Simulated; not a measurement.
LuBrO:
```
CELL_PARAMETERS angstrom
      3.75757     0.00000     0.00000
      0.00000     3.75757     0.00000
      0.00000     0.00000     8.29155
ATOMIC_POSITIONS crystal
  Lu 0.00000 0.50000 0.36529
  Lu 0.50000 0.00000 0.63471
  Br 0.50000 0.00000 0.16734
  Br 0.00000 0.50000 0.83266
  O  0.00000 0.00000 0.50000
  O  0.50000 0.50000 0.50000
```

Relaxed with PBE+D3(BJ). Special points in fractions of this cell's reciprocal vectors: Γ (0.000, 0.000, 0.000); X (0.000, 0.500, 0.000); M (0.500, 0.500, 0.000); Z (0.000, 0.000, 0.500); R (0.000, 0.500, 0.500); A (0.500, 0.500, 0.500).

Question: List the band energies nearest the valence-band maximum at these points for PBE+D3(BJ) with spin–orbit coupling (plane waves, PAW).

Answer: In eV from the valence-band maximum; about four levels below and three above (degenerate sets whole), none deeper than 8.9 eV; points with the same levels are listed once.

```tsv
k	below	above
Γ	-0.05 -0.05 0.00 0.00	4.06 4.06 4.14 4.14
X	-0.51 -0.51 -0.51 -0.51	5.43 5.43 5.43 5.43
M	-0.64 -0.64 -0.64 -0.64	4.71 4.71 4.71 4.71
Z	-0.42 -0.42 -0.27 -0.27	4.28 4.28 4.60 4.60
R	-0.47 -0.47 -0.47 -0.47	5.35 5.35 5.35 5.35
A	-0.64 -0.64 -0.64 -0.64	4.72 4.72 4.72 4.72
```

Space group P4/nmm. A phase with this formula and space group has been measured at room temperature (as given in COD 2214421: Acta Crystallographica Section E 63, i156 (2007)). The cell was relaxed with PBE+D3(BJ) under the symmetry of its start; of distortions, only those at the zone centre were tested.

Potentials: the later of the program's two PAW sets.
